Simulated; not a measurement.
C4H5ClO can be A, `C=C(C)C(=O)Cl`, or B, `OC1=C(CCl)C1`.

Isolated molecules relaxed with PBE0-D4/def2-TZVP; ΔE leaves out vibrations. CCSD(T)/CBS adds triple-zeta CCSD(T) − MP2 to the extrapolated MP2 energy (def2 sets, frozen cores). DFT in def2-TZVPP. B3LYP here is the variant with VWN-RPA as its local correlation; programs differ in this. One conformer a species, not always the lowest.

**Question.** Which is lower in electronic energy at CCSD(T)/CBS, and by how much? (An estimate is asked.)

**Answer.** Computed: A, by 218.3 kJ/mol.

**Question.** Give E(B) − E(A) in kJ/mol with PBE-D4, PBE0-D4, MP2/def2-TZVPP, B3LYP-D4, HF/def2-TZVPP, r2SCAN-D4, ωB97M-V. (An estimate is asked.)

**Answer.** The calculation gave: PBE-D4 211.0, PBE0-D4 202.6, MP2/def2-TZVPP 214.9, B3LYP-D4 225.7, HF/def2-TZVPP 223.8, r2SCAN-D4 223.3, ωB97M-V 215.3. None reverses the order clearly.

Largest T1 diagnostic: 0.014.

The D4 term adds +4.7 kJ/mol with B3LYP and +2.2 kJ/mol with PBE0; it sums over pairs of atoms, weighted by their polarisabilities, and B3LYP, whose exchange is more repulsive, gets the larger term. From PBE to PBE0 (25 % exact exchange), in def2-TZVPP and without D4, E(B) − E(A) moves by −7.9 kJ/mol.

Wall-clock times of runs on species here (11 atoms): PBE-D4/def2-TZVPP single point (2 runs), 2.6 to 2.7 s each; CCSD(T)/def2-TZVPP single point (2 runs), 3.4 to 4.3 min each. They ran on 4 threads of Arm Neoverse V1 or Arm Neoverse V2. The hosts were shared, so the times are rough. The program was a development build.
